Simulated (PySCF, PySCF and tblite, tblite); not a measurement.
# C₃H₇F: conformers and averaged spectra, part 2 of 4

PySCF and tblite. Atoms count from 0. The steps go on from the part before.

### Step 10. Shieldings, conformer 1: PBE0/pcSseg-1 in cyclohexane

What the job is given:

```
{"job": {"xc": "PBE0", "basis": "pcSseg-1", "solvent": "cyclohexane", "kind": "nmr", "pop": false}, "charge": 0, "multiplicity": 1}
C      1.194903    -0.476029     0.088483
C      0.136529     0.599574    -0.093412
C     -1.272677     0.055237    -0.084709
F     -1.537496    -0.574827     1.109819
H      1.162535    -1.212121    -0.731116
H      2.206814    -0.045690     0.112850
H      1.032975    -1.019519     1.030817
H      0.285073     1.136384    -1.046256
H      0.222871     1.356470     0.704657
H     -2.011325     0.864318    -0.219958
H     -1.414777    -0.681126    -0.897140
```

The program printed:

```text
coarse grid: 8688 points
cycle   1  E = -218.0353505327  dE =  1.754e-01  |g| = 4.763e-01  |ddm| = 2.594e+00
cycle   2  E = -218.0147742295  dE =  2.058e-02  |g| = 6.192e-01  |ddm| = 6.958e-01
cycle   3  E = -218.0774312687  dE = -6.266e-02  |g| = 4.493e-02  |ddm| = 3.921e-01
cycle   4  E = -218.0777111081  dE = -2.798e-04  |g| = 2.319e-02  |ddm| = 3.993e-02
cycle   5  E = -218.0778279648  dE = -1.169e-04  |g| = 3.129e-03  |ddm| = 1.783e-02
cycle   6  E = -218.0778299846  dE = -2.020e-06  |g| = 5.924e-04  |ddm| = 2.339e-03
final grid: 82832 points
cycle   7  E = -218.1083995647  dE = -2.550e-05  |g| = 7.265e-03  |ddm| = 1.658e-02
cycle   8  E = -218.1083933826  dE =  6.182e-06  |g| = 9.300e-03  |ddm| = 1.144e-02
cycle   9  E = -218.1084121093  dE = -1.873e-05  |g| = 7.598e-04  |ddm| = 6.038e-03
cycle  10  E = -218.1084121975  dE = -8.826e-08  |g| = 1.810e-04  |ddm| = 5.876e-04
cycle  11  E = -218.1084122025  dE = -4.931e-09  |g| = 2.998e-05  |ddm| = 1.113e-04
cycle  12  E = -218.1084122026  dE = -1.770e-10  |g| = 1.098e-05  |ddm| = 2.721e-05
converged SCF energy = -218.1084122026

GIAO shielding tensors (ppm)
atom      isotropic    diamagn.    paramagn.     s11        s22        s33       span
  0 C      172.795     247.240     -74.444    158.088    174.636    185.661     27.573
  1 C      157.453     247.965     -90.512    147.172    157.769    167.418     20.246
  2 C       99.057     241.949    -142.892     64.061     83.124    149.985     85.924
  3 F      426.055     473.829     -47.774    379.609    439.495    459.062     79.453
  4 H       30.497      29.636       0.861     26.730     27.948     36.812     10.082
  5 H       30.184      28.817       1.367     25.776     27.712     37.065     11.288
  6 H       29.854      29.587       0.266     25.297     29.046     35.217      9.920
  7 H       30.082      30.234      -0.152     25.672     28.391     36.185     10.513
  8 H       29.467      30.073      -0.606     25.301     28.077     35.024      9.723
  9 H       26.615      28.054      -1.439     22.301     26.748     30.796      8.496
 10 H       26.981      28.836      -1.855     22.774     26.941     31.227      8.452
```

It took 4.3 s on 1 thread of Arm Neoverse V2, shared host; peak memory 0.52 GiB.

This run: HOMO -9.15 eV, LUMO 1.66 eV; dipole 1.97 D.

### Step 11. Single-point energy, conformer 1: PBE0/def2-TZVP in cyclohexane

Changed since step 10:

```diff
@@ -1,2 +1,2 @@
-{"job": {"xc": "PBE0", "basis": "pcSseg-1", "solvent": "cyclohexane", "kind": "nmr", "pop": false}, "charge": 0, "multiplicity": 1}
+{"job": {"xc": "PBE0", "basis": "def2-TZVP", "solvent": "cyclohexane", "kind": "sp"}, "charge": 0, "multiplicity": 1}
 C      1.194903    -0.476029     0.088483
```

The program printed:

```text
coarse grid: 8688 points
cycle   1  E = -218.1760215685  dE =  1.709e-01  |g| = 4.959e-01  |ddm| = 2.132e+00
cycle   2  E = -218.1467798887  dE =  2.924e-02  |g| = 6.763e-01  |ddm| = 8.261e-01
cycle   3  E = -218.2212398332  dE = -7.446e-02  |g| = 5.517e-02  |ddm| = 5.024e-01
cycle   4  E = -218.2216429147  dE = -4.031e-04  |g| = 2.848e-02  |ddm| = 4.532e-02
cycle   5  E = -218.2218146939  dE = -1.718e-04  |g| = 3.867e-03  |ddm| = 1.989e-02
cycle   6  E = -218.2218177510  dE = -3.057e-06  |g| = 5.211e-04  |ddm| = 3.063e-03
final grid: 82832 points
cycle   7  E = -218.2187238249  dE = -5.659e-05  |g| = 6.975e-03  |ddm| = 3.680e-02
cycle   8  E = -218.2187189045  dE =  4.920e-06  |g| = 8.539e-03  |ddm| = 9.806e-03
cycle   9  E = -218.2187351107  dE = -1.621e-05  |g| = 8.616e-04  |ddm| = 5.299e-03
cycle  10  E = -218.2187352033  dE = -9.257e-08  |g| = 3.046e-04  |ddm| = 7.640e-04
cycle  11  E = -218.2187352176  dE = -1.436e-08  |g| = 4.043e-05  |ddm| = 2.207e-04
cycle  12  E = -218.2187352179  dE = -3.179e-10  |g| = 1.359e-05  |ddm| = 3.727e-05
converged SCF energy = -218.2187352179
```

It took 4.1 s on 1 thread of Arm Neoverse V2, shared host; peak memory 0.72 GiB.

Key values: HOMO -9.15 eV, LUMO 1.41 eV; dipole 1.92 D.

### Step 12. Shieldings, conformer 2: PBE0/pcSseg-1 in cyclohexane

What the job is given:

```
{"job": {"xc": "PBE0", "basis": "pcSseg-1", "solvent": "cyclohexane", "kind": "nmr", "pop": false}, "charge": 0, "multiplicity": 1}
C     -1.275681     0.101193    -0.257856
C      0.061538    -0.592645    -0.058196
C      1.169743     0.375476     0.284090
F      2.352570    -0.294827     0.473574
H     -2.065553    -0.621601    -0.507793
H     -1.593398     0.636298     0.651409
H     -1.231165     0.837686    -1.076310
H      0.350904    -1.144559    -0.967732
H     -0.006957    -1.339464     0.750104
H      1.311517     1.113028    -0.526364
H      0.931909     0.932086     1.209111
```

The program printed:

```text
coarse grid: 8688 points
cycle   1  E = -218.0365058085  dE =  1.774e-01  |g| = 4.683e-01  |ddm| = 2.597e+00
cycle   2  E = -218.0198230674  dE =  1.668e-02  |g| = 5.956e-01  |ddm| = 6.889e-01
cycle   3  E = -218.0766100668  dE = -5.679e-02  |g| = 4.417e-02  |ddm| = 3.819e-01
cycle   4  E = -218.0768805956  dE = -2.705e-04  |g| = 2.324e-02  |ddm| = 3.981e-02
cycle   5  E = -218.0769997898  dE = -1.192e-04  |g| = 2.748e-03  |ddm| = 1.805e-02
cycle   6  E = -218.0770012672  dE = -1.477e-06  |g| = 8.987e-04  |ddm| = 2.148e-03
final grid: 82832 points
cycle   7  E = -218.1076943196  dE = -2.487e-05  |g| = 7.089e-03  |ddm| = 1.688e-02
cycle   8  E = -218.1076880539  dE =  6.266e-06  |g| = 9.191e-03  |ddm| = 1.133e-02
cycle   9  E = -218.1077061613  dE = -1.811e-05  |g| = 7.860e-04  |ddm| = 6.067e-03
cycle  10  E = -218.1077062574  dE = -9.605e-08  |g| = 1.628e-04  |ddm| = 6.172e-04
cycle  11  E = -218.1077062613  dE = -3.928e-09  |g| = 3.062e-05  |ddm| = 1.001e-04
cycle  12  E = -218.1077062615  dE = -1.892e-10  |g| = 1.143e-05  |ddm| = 2.682e-05
converged SCF energy = -218.1077062615

GIAO shielding tensors (ppm)
atom      isotropic    diamagn.    paramagn.     s11        s22        s33       span
  0 C      175.580     247.839     -72.259    169.060    170.397    187.282     18.222
  1 C      158.018     247.449     -89.431    142.265    162.295    169.494     27.228
  2 C       97.933     243.778    -145.845     56.879     79.176    157.744    100.865
  3 F      414.832     471.036     -56.204    384.676    401.550    458.269     73.593
  4 H       30.080      28.726       1.354     25.863     27.436     36.941     11.078
  5 H       30.588      29.729       0.858     26.403     28.463     36.898     10.495
  6 H       30.592      29.723       0.869     26.406     28.467     36.903     10.497
  7 H       29.604      30.112      -0.508     25.635     28.582     34.596      8.961
  8 H       29.615      30.123      -0.507     25.636     28.613     34.597      8.962
  9 H       26.931      29.119      -2.188     22.840     28.150     29.803      6.963
 10 H       26.941      29.132      -2.191     22.814     28.189     29.821      7.008
```

It took 4.3 s on 1 thread of Arm Neoverse V2, shared host; peak memory 0.51 GiB.

In short: HOMO -9.11 eV, LUMO 1.57 eV; dipole 2.05 D.

### Step 13. Single-point energy, conformer 2: PBE0/def2-TZVP in cyclohexane

Changed since step 12:

```diff
@@ -1,2 +1,2 @@
-{"job": {"xc": "PBE0", "basis": "pcSseg-1", "solvent": "cyclohexane", "kind": "nmr", "pop": false}, "charge": 0, "multiplicity": 1}
+{"job": {"xc": "PBE0", "basis": "def2-TZVP", "solvent": "cyclohexane", "kind": "sp"}, "charge": 0, "multiplicity": 1}
 C     -1.275681     0.101193    -0.257856
```

The program printed:

```text
coarse grid: 8688 points
cycle   1  E = -218.1783957841  dE =  1.724e-01  |g| = 4.868e-01  |ddm| = 2.148e+00
cycle   2  E = -218.1543261004  dE =  2.407e-02  |g| = 6.489e-01  |ddm| = 9.703e-01
cycle   3  E = -218.2213752421  dE = -6.705e-02  |g| = 5.451e-02  |ddm| = 6.010e-01
cycle   4  E = -218.2217646305  dE = -3.894e-04  |g| = 2.867e-02  |ddm| = 4.481e-02
cycle   5  E = -218.2219422361  dE = -1.776e-04  |g| = 3.276e-03  |ddm| = 1.990e-02
cycle   6  E = -218.2219443140  dE = -2.078e-06  |g| = 8.466e-04  |ddm| = 2.225e-03
final grid: 82832 points
cycle   7  E = -218.2185446686  dE = -5.449e-05  |g| = 6.762e-03  |ddm| = 3.999e-02
cycle   8  E = -218.2185396682  dE =  5.000e-06  |g| = 8.416e-03  |ddm| = 9.312e-03
cycle   9  E = -218.2185551416  dE = -1.547e-05  |g| = 9.184e-04  |ddm| = 5.115e-03
cycle  10  E = -218.2185552541  dE = -1.126e-07  |g| = 2.776e-04  |ddm| = 9.978e-04
cycle  11  E = -218.2185552662  dE = -1.206e-08  |g| = 3.763e-05  |ddm| = 2.206e-04
cycle  12  E = -218.2185552665  dE = -2.754e-10  |g| = 1.528e-05  |ddm| = 3.489e-05
converged SCF energy = -218.2185552665
```

Wall time 4 s (1 thread of Arm Neoverse V2, shared host); peak memory 0.72 GiB.

Key values: HOMO -9.11 eV, LUMO 1.31 eV; dipole 2.00 D.

### Step 14. The ensemble: properties at PBE0/pcSseg-1 in cyclohexane

What the job is given:

```
{"job": {"study": "conf", "smiles": "CCCF", "search": {"seed": 4433, "n_embed": 90, "ff_keep": 14, "window": 4.0, "nmax": 5, "temps": [200, 250, 298.15, 350, 400], "t_ref": 298.15, "order": 0.0005, "geom": true}, "level": {"nmr": {"xc": "PBE0", "basis": "pcSseg-1", "solvent": "cyclohexane"}, "sp": {"xc": "PBE0", "basis": "def2-TZVP", "solvent": "cyclohexane"}}, "kind": "conf"}, "charge": 0, "multiplicity": 1}
C      1.194903    -0.476029     0.088483
C      0.136529     0.599574    -0.093412
C     -1.272677     0.055237    -0.084709
F     -1.537496    -0.574827     1.109819
H      1.162535    -1.212121    -0.731116
H      2.206814    -0.045690     0.112850
H      1.032975    -1.019519     1.030817
H      0.285073     1.136384    -1.046256
H      0.222871     1.356470     0.704657
H     -2.011325     0.864318    -0.219958
H     -1.414777    -0.681126    -0.897140
```

The program printed:

```text
conformer  sym    E(xTB)   E(DFT)   G(298.15 K)  weight  dipole/D
    1     C1      0.279    0.000    0.000   0.6994    1.916
    2     Cs      0.000    0.136    0.500   0.3006    1.998

mean shielding (ppm) by class
class atoms           200 K      250 K   298.15 K      350 K      400 K
  0 C  0            173.571    173.608    173.632    173.651    173.665
  1 C  1             157.61    157.618    157.623    157.627    157.629
  2 C  2             98.744     98.729     98.719     98.711     98.706
  3 F  3             422.93    422.781    422.681    422.604     422.55
  4 H  4,5,6         30.246     30.249     30.251     30.253     30.254
  5 H  7,8           29.729     29.727     29.725     29.724     29.723
  6 H  9,10          26.836     26.838     26.839      26.84     26.841
```

Run time: 17 s. Hardware: 1 thread of Arm Neoverse V2, shared host. This counts the runs that the step sums up.

Against the first level, at 298 K (shifts, ppm; largest changes first):

| atoms | PBE0/pcSseg-1 | PBE0/pcSseg-1 in cyclohexane | change |
| --- | --- | --- | --- |
| F3 | -241.9 | -244.1 | -2.2 |
| C2 | 85.3 | 86.1 | +0.8 |
| C1 | 27.0 | 27.2 | +0.2 |
| H9, H10 | 4.35 | 4.42 | +0.07 |
| C0 | 11.1 | 11.2 | +0.0 |
| H7, H8 | 1.50 | 1.53 | +0.04 |
| H4, H5, H6 | 1.01 | 1.01 | -0.01 |

Weights: from PBE0/def2-TZVP energies 1: 72 %, 2: 28 %; from PBE0/def2-TZVP in cyclohexane energies 1: 70 %, 2: 30 % (with a dispersion term where the level has one and the same thermal terms, so they don't follow from the SCF energies alone). Times: 17 s and 17 s.

### Step 15. Shieldings, conformer 1: PBE0/pcSseg-1 in chloroform

What the job is given:

```
{"job": {"xc": "PBE0", "basis": "pcSseg-1", "solvent": "chloroform", "kind": "nmr", "pop": false}, "charge": 0, "multiplicity": 1}
C      1.194903    -0.476029     0.088483
C      0.136529     0.599574    -0.093412
C     -1.272677     0.055237    -0.084709
F     -1.537496    -0.574827     1.109819
H      1.162535    -1.212121    -0.731116
H      2.206814    -0.045690     0.112850
H      1.032975    -1.019519     1.030817
H      0.285073     1.136384    -1.046256
H      0.222871     1.356470     0.704657
H     -2.011325     0.864318    -0.219958
H     -1.414777    -0.681126    -0.897140
```

The program printed:

```text
coarse grid: 8688 points
cycle   1  E = -218.0376367760  dE =  1.733e-01  |g| = 4.728e-01  |ddm| = 2.594e+00
cycle   2  E = -218.0188304731  dE =  1.881e-02  |g| = 6.065e-01  |ddm| = 6.634e-01
cycle   3  E = -218.0787100854  dE = -5.988e-02  |g| = 4.350e-02  |ddm| = 3.727e-01
cycle   4  E = -218.0789731739  dE = -2.631e-04  |g| = 2.237e-02  |ddm| = 3.849e-02
cycle   5  E = -218.0790814928  dE = -1.083e-04  |g| = 3.042e-03  |ddm| = 1.696e-02
cycle   6  E = -218.0790834159  dE = -1.923e-06  |g| = 5.782e-04  |ddm| = 2.231e-03
final grid: 82832 points
cycle   7  E = -218.1096517213  dE = -2.556e-05  |g| = 7.251e-03  |ddm| = 1.655e-02
cycle   8  E = -218.1096458698  dE =  5.851e-06  |g| = 9.216e-03  |ddm| = 1.131e-02
cycle   9  E = -218.1096642154  dE = -1.835e-05  |g| = 7.505e-04  |ddm| = 5.923e-03
cycle  10  E = -218.1096643013  dE = -8.597e-08  |g| = 1.749e-04  |ddm| = 5.659e-04
cycle  11  E = -218.1096643059  dE = -4.578e-09  |g| = 2.937e-05  |ddm| = 1.065e-04
cycle  12  E = -218.1096643061  dE = -1.717e-10  |g| = 1.092e-05  |ddm| = 2.620e-05
converged SCF energy = -218.1096643061

GIAO shielding tensors (ppm)
atom      isotropic    diamagn.    paramagn.     s11        s22        s33       span
  0 C      173.026     247.399     -74.373    158.361    174.793    185.923     27.561
  1 C      157.650     247.913     -90.263    147.349    158.008    167.592     20.243
  2 C       98.711     242.167    -143.456     63.262     82.516    150.355     87.093
  3 F      428.920     474.165     -45.245    382.363    442.182    462.215     79.852
  4 H       30.461      29.629       0.832     26.687     27.899     36.796     10.109
  5 H       30.161      28.815       1.346     25.747     27.676     37.059     11.312
  6 H       29.926      29.690       0.236     25.373     29.132     35.273      9.900
  7 H       30.000      30.137      -0.137     25.565     28.275     36.159     10.594
  8 H       29.463      30.067      -0.604     25.275     28.078     35.034      9.759
  9 H       26.547      28.008      -1.462     22.226     26.677     30.738      8.512
 10 H       26.912      28.792      -1.880     22.691     26.871     31.174      8.483
```

It took 4.3 s on 1 thread of Arm Neoverse V2, shared host; peak memory 0.51 GiB.

In short: HOMO -9.11 eV, LUMO 1.74 eV; dipole 2.10 D.

### Step 16. Single-point energy, conformer 1: PBE0/def2-TZVP in chloroform

Changed since step 15:

```diff
@@ -1,2 +1,2 @@
-{"job": {"xc": "PBE0", "basis": "pcSseg-1", "solvent": "chloroform", "kind": "nmr", "pop": false}, "charge": 0, "multiplicity": 1}
+{"job": {"xc": "PBE0", "basis": "def2-TZVP", "solvent": "chloroform", "kind": "sp"}, "charge": 0, "multiplicity": 1}
 C      1.194903    -0.476029     0.088483
```

The program printed:

```text
coarse grid: 8688 points
cycle   1  E = -218.1783010192  dE =  1.687e-01  |g| = 4.926e-01  |ddm| = 2.132e+00
cycle   2  E = -218.1512692468  dE =  2.703e-02  |g| = 6.634e-01  |ddm| = 7.826e-01
cycle   3  E = -218.2225368843  dE = -7.127e-02  |g| = 5.364e-02  |ddm| = 4.727e-01
cycle   4  E = -218.2229181079  dE = -3.812e-04  |g| = 2.769e-02  |ddm| = 4.393e-02
cycle   5  E = -218.2230796784  dE = -1.616e-04  |g| = 3.688e-03  |ddm| = 1.877e-02
cycle   6  E = -218.2230824657  dE = -2.787e-06  |g| = 4.982e-04  |ddm| = 2.802e-03
final grid: 82832 points
cycle   7  E = -218.2199863304  dE = -5.666e-05  |g| = 6.958e-03  |ddm| = 3.675e-02
cycle   8  E = -218.2199817079  dE =  4.623e-06  |g| = 8.459e-03  |ddm| = 9.649e-03
cycle   9  E = -218.2199975518  dE = -1.584e-05  |g| = 8.536e-04  |ddm| = 5.162e-03
cycle  10  E = -218.2199976422  dE = -9.045e-08  |g| = 2.966e-04  |ddm| = 7.335e-04
cycle  11  E = -218.2199976558  dE = -1.359e-08  |g| = 3.878e-05  |ddm| = 2.113e-04
cycle  12  E = -218.2199976561  dE = -2.888e-10  |g| = 1.354e-05  |ddm| = 3.477e-05
converged SCF energy = -218.2199976561
```

Run time: 4.1 s. Hardware: 1 thread of Arm Neoverse V2, shared host; peak memory 0.73 GiB.

In short: HOMO -9.11 eV, LUMO 1.49 eV; dipole 2.07 D.

### Step 17. Shieldings, conformer 2: PBE0/pcSseg-1 in chloroform

What the job is given:

```
{"job": {"xc": "PBE0", "basis": "pcSseg-1", "solvent": "chloroform", "kind": "nmr", "pop": false}, "charge": 0, "multiplicity": 1}
C     -1.275681     0.101193    -0.257856
C      0.061538    -0.592645    -0.058196
C      1.169743     0.375476     0.284090
F      2.352570    -0.294827     0.473574
H     -2.065553    -0.621601    -0.507793
H     -1.593398     0.636298     0.651409
H     -1.231165     0.837686    -1.076310
H      0.350904    -1.144559    -0.967732
H     -0.006957    -1.339464     0.750104
H      1.311517     1.113028    -0.526364
H      0.931909     0.932086     1.209111
```

The program printed:

```text
coarse grid: 8688 points
cycle   1  E = -218.0386457701  dE =  1.753e-01  |g| = 4.654e-01  |ddm| = 2.597e+00
cycle   2  E = -218.0230563605  dE =  1.559e-02  |g| = 5.857e-01  |ddm| = 6.593e-01
cycle   3  E = -218.0779329790  dE = -5.488e-02  |g| = 4.253e-02  |ddm| = 3.655e-01
cycle   4  E = -218.0781823608  dE = -2.494e-04  |g| = 2.249e-02  |ddm| = 3.829e-02
cycle   5  E = -218.0782936462  dE = -1.113e-04  |g| = 2.645e-03  |ddm| = 1.715e-02
cycle   6  E = -218.0782950218  dE = -1.376e-06  |g| = 8.588e-04  |ddm| = 2.033e-03
final grid: 82832 points
cycle   7  E = -218.1089865189  dE = -2.494e-05  |g| = 7.069e-03  |ddm| = 1.687e-02
cycle   8  E = -218.1089806310  dE =  5.888e-06  |g| = 9.084e-03  |ddm| = 1.117e-02
cycle   9  E = -218.1089983114  dE = -1.768e-05  |g| = 7.712e-04  |ddm| = 5.927e-03
cycle  10  E = -218.1089984033  dE = -9.190e-08  |g| = 1.578e-04  |ddm| = 5.898e-04
cycle  11  E = -218.1089984070  dE = -3.683e-09  |g| = 3.005e-05  |ddm| = 9.755e-05
cycle  12  E = -218.1089984072  dE = -1.813e-10  |g| = 1.110e-05  |ddm| = 2.593e-05
converged SCF energy = -218.1089984072

GIAO shielding tensors (ppm)
atom      isotropic    diamagn.    paramagn.     s11        s22        s33       span
  0 C      175.871     247.833     -71.962    169.389    170.670    187.555     18.166
  1 C      158.101     247.490     -89.389    142.092    162.505    169.706     27.614
  2 C       97.689     244.028    -146.339     56.258     78.657    158.152    101.893
  3 F      417.569     471.423     -53.854    386.952    404.717    461.038     74.086
  4 H       30.076      28.707       1.369     25.843     27.427     36.956     11.113
  5 H       30.553      29.695       0.858     26.339     28.426     36.895     10.556
  6 H       30.557      29.688       0.868     26.341     28.429     36.900     10.559
  7 H       29.599      30.118      -0.519     25.629     28.582     34.587      8.958
  8 H       29.612      30.130      -0.518     25.632     28.615     34.590      8.957
  9 H       26.860      29.097      -2.237     22.755     28.072     29.752      6.997
 10 H       26.870      29.110      -2.240     22.729     28.111     29.771      7.042
```

Wall time 4.3 s (1 thread of Arm Neoverse V2, shared host); peak memory 0.51 GiB.

This run: HOMO -9.06 eV, LUMO 1.67 eV; dipole 2.17 D.

(Continued in part 3 of 4.)
